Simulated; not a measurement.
Two isomers of C4H8S: A = `C=C(C)CS`, B = `C1CCSC1`.

Isolated molecules relaxed with PBE0-D4/def2-TZVP; ΔE leaves out vibrations. CBS: MP2 limit from def2 TZ/QZ plus the TZ coupled-cluster correction, frozen cores. Functionals use def2-TZVPP. B3LYP here is the variant with VWN-RPA as its local correlation; programs differ in this. One conformer a species, not always the lowest.

(1) Which isomer does CCSD(T)/CBS put lower? Give the gap. (Best estimate.)

(2) Give E(B) − E(A) in kcal/mol with B3LYP, PBE0-D4, MP2/def2-TZVPP, CCSD/def2-TZVPP, HF/def2-TZVPP, ωB97M-V, B3LYP-D4. (Estimate.)

Largest T1 diagnostic: 0.010.

## Answers

(1) The calculation gave: B, by 15.6 kcal/mol.

(2) Computed: B3LYP -11.8, PBE0-D4 -18.3, MP2/def2-TZVPP -17.5, CCSD/def2-TZVPP -15.4, HF/def2-TZVPP -12.2, ωB97M-V -16.0, B3LYP-D4 -12.4. None reverses the order clearly.

From PBE to PBE0 (25 % exact exchange), in def2-TZVPP and without D4, E(B) − E(A) moves by −2.6 kcal/mol. In def2-TZVPP, CCSD(T) changes the Hartree–Fock value by −3.1 kcal/mol (the triples alone add +0.1 kcal/mol) and MP2 changes it by −5.4 kcal/mol.

Wall times of runs on species here (13 atoms): PBE0-D4/def2-TZVPP single point (2 runs), 2.8 to 3.5 s each; B97M-V/def2-TZVPP single point, 11 s; PBE0-D4/def2-TZVP relaxation (2 runs), 22 to 23 s each; PBE0-D4/def2-TZVP vibrational analysis, 3.5 min. They ran on 4 threads of Arm Neoverse V2. The hosts were shared, so the times are rough. The program was a development build.
